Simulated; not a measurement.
Predict the output of the script below (the DFT code, driven from Python).

`methods_c2h2fn.py`:
```python
"""One geometry of C2H2FN, method by method."""

from pathlib import Path

import dft
import numpy as np
from rdkit import Chem
from rdkit.Chem import AllChem


def main() -> None:
    # start geometry from RDKit
    rd = Chem.AddHs(Chem.MolFromSmiles("NC#CF"))
    AllChem.EmbedMolecule(rd, randomSeed=203)
    AllChem.UFFOptimizeMolecule(rd)
    mol = dft.Crystal.molecule()
    for atom, xyz in zip(rd.GetAtoms(), rd.GetConformer().GetPositions()):
        mol = mol.atom(atom.GetSymbol(), xyz.round(5).tolist())

    base = mol.calculation().basis(gaussian="def2-SVP")

    print("functional    E (Ha)        dipole (D)   HOMO (eV)  LUMO (eV)")
    for name in ["b3lyp", "hf", "pbe0", "cam_b3lyp"]:
        r = base.functional(name).forces().orbitals().run(threads=1, pin="off", runs_dir="runs").report
        lines = Path(r["orbitals_path"]).read_text().splitlines()
        field_of = lambda key: [line.split("=")[1].strip() for line in lines if line.startswith(key)]
        orbitals = [(27.211386 * float(e), s, float(n)) for e, s, n in zip(field_of("Ene="), field_of("Spin="), field_of("Occup="))]
        homo = max(e for e, _, n in orbitals if n > 0.5)
        lumo = min(e for e, _, n in orbitals if n < 0.5)
        dipole = 4.803205 * np.linalg.norm(r["charge_distribution"]["dipole_moment_e_ang"])
        print(f"{name:10s} {r['free_energy_ev'] / 27.211386246:14.6f} {dipole:9.3f} {homo:11.3f} {lumo:10.3f}")


if __name__ == "__main__":
    main()
```

```console
$ python methods_c2h2fn.py
functional    E (Ha)        dipole (D)   HOMO (eV)  LUMO (eV)
b3lyp         -231.712105     2.595      -5.942      0.847
hf            -230.479302     2.823      -9.509      4.334
pbe0          -231.461578     2.616      -6.235      1.232
cam_b3lyp     -231.619881     2.608      -7.555      2.170
```

What to keep in mind:
- Total energies depend on the basis set; only differences at equal settings carry meaning.
- The geometry is a force-field or estimated start, not a minimum of this method, and the basis set is short of its limit. A lower total doesn't mark the better method: functionals have no common bound, and MP2 and coupled cluster aren't variational.
- b3lyp holds the VWN-RPA fit, as in Gaussian; the form of ORCA and Turbomole is b3lyp5.
- Levels such as HOMO and LUMO are orbital energies: with these approximate functionals they aren't the ionisation energy and electron affinity, and their gap isn't the fundamental gap.
- Hardware and time: 11 s on 1 thread of Intel(R) Xeon(R) Platinum 8259CL CPU @ 2.50GHz (Skylake/Cascade Lake) (shared host), peak memory 0.25 GiB.

(Lines on the test bed's own set-up are left out of the output.)
